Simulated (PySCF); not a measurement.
Compound: C₅H₆O.
InChI=1S/C5H6O/c1-4-2-3-5(4)6/h2H,3H2,1H3

Theory: PySCF 2.14.0, PBE0-D3(BJ)/def2-SVP geometry optimisation, gas phase.

Take the most abundant isotopes and a rigid rotor. 

Question: What are A, B and C (MHz)?

Answer: Ia = 93.03, Ib = 130.62, Ic = 217.26 u·Å²; 505379 MHz·u·Å²/I gives A = 5432, B = 3869, C = 2326 MHz.

Question: Classify the top.

Answer: An asymmetric top. Ray's parameter κ = (2B − A − C)/(A − C) = -0.007; −1 is the prolate and +1 the oblate limit.

Question: What does the inertial defect say?

Answer: Not planar: Δ = Ic − Ia − Ib = -6.39 u·Å². For a rigid frame Δ = −2 Σ m c², so Σ m c² = 3.20 u·Å² lies off the ab plane, practically all of it from hydrogen. The atom farthest from that plane is 0.90 Å away.

Question: Give the other two planar moments, Paa and Pbb, and the rms extents of the mass along the axes.

Answer: Paa = Σ m a² = (Ib + Ic − Ia)/2 = 127.42 and Pbb = Σ m b² = (Ia + Ic − Ib)/2 = 89.83 u·Å². With the mass M = 82.04 u, the rms extents √(P/M) along a, b and c are 1.25, 1.05, 0.20 Å.

Question: Predict some low-J microwave lines.

Answer: The dipole components are |μa| = 1.87 D, |μb| = 2.44 D, |μc| = 0.00 D; the mirror of this Cs structure is the ab plane, so μc vanishes by symmetry (the 0.01 D computed is a residue) and there are no c-type lines. Intensities carry the squares of the components, which stand as 0.59 : 1.00 (a : b). Some lines, for components of 0.1 D or more:

```tsv
type	branch	J(Ka,Kc)	MHz	lower level (cm⁻¹)
a	Q	2(1,1) ← 2(1,2)	4629	0.621
b	Q	3(3,0) ← 3(2,1)	9368	1.649
b	Q	4(1,3) ← 4(0,4)	14111	1.840
b	Q	4(4,0) ← 4(3,1)	14251	2.859
b	Q	4(4,1) ← 4(3,2)	15574	2.813
b	R	3(0,3) ← 2(1,2)	15651	0.621
b	R	2(2,1) ← 1(1,0)	18623	0.310
b	R	4(1,3) ← 3(2,2)	22755	1.551
a	R	4(3,2) ← 3(3,1)	25756	1.953
b	R	5(1,4) ← 4(2,3)	28893	2.359
b	R	3(3,0) ← 2(2,1)	30869	0.931
b	R	5(4,1) ← 4(3,2)	48603	2.813
b	R	5(3,2) ← 4(2,3)	49721	2.359
b	R	5(5,1) ← 4(4,0)	52076	3.334
b	R	5(2,3) ← 4(1,4)	56705	1.842
```

Question: Estimate the classical rotational partition function at 10 K, 50 K and 298.15 K.

Answer: Point group Cs, symmetry number σ = 1; q = (√π/σ)·√((kT/h)³/(ABC)), k/h = 20836.6 MHz/K: 762 at 10 K, 8520 at 50 K, 124000 at 298.15 K.

Not checked by PBE0-D3(BJ)/def2-SVP frequencies. Constants of a rigid frame at the computed geometry: no zero-point averaging, no centrifugal distortion. A rigid rotor knows nothing of internal rotation, which can split or shift real lines.

Run time: the PBE0-D3(BJ)/def2-SVP geometry optimisation behind this (12 atoms in its input) needed 20 s of wall time on one thread (processor not recorded).
